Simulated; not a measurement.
Diamond-structure Si, treated with HSE06 (plane waves, PAW).

An unreconstructed slab of the (111) face, at a geometry relaxed with r²SCAN and run without spin polarisation, has 12 atoms, two equal faces of 12.834 Å² each and an energy of -7632.4554 eV. A bulk cell of 6 atoms with the same orientation and in-plane k mesh has -3817.7336 eV. Energies are extrapolated to zero smearing.

Numerical settings: plane-wave cutoff 500 eV, 6×6×1 k mesh (along the axes of the cell as run), gaussian smearing 0.02 eV, scalar-relativistic PAW data made under PBE.

Worked out: γ = (E_slab − N E_bulk per atom)/2A = [-7632.4554 − 12 × (-3817.7336/6)]/(2 × 12.834) = 0.1173 eV/Å². With 16.022 J/m² per eV/Å² this is 1.88 J/m², or 1.51 eV per surface cell and face. Each surface atom of this 1×1 face keeps a half-filled dangling bond, so a spin-polarised state, not tried here, could lie lower, and the real surface reconstructs.

Note: the run warned that the count of filled bands differs between k points; the run warned that its SCF threshold was loose for the stress; the run warned that its exchange threshold was loose for the stress.
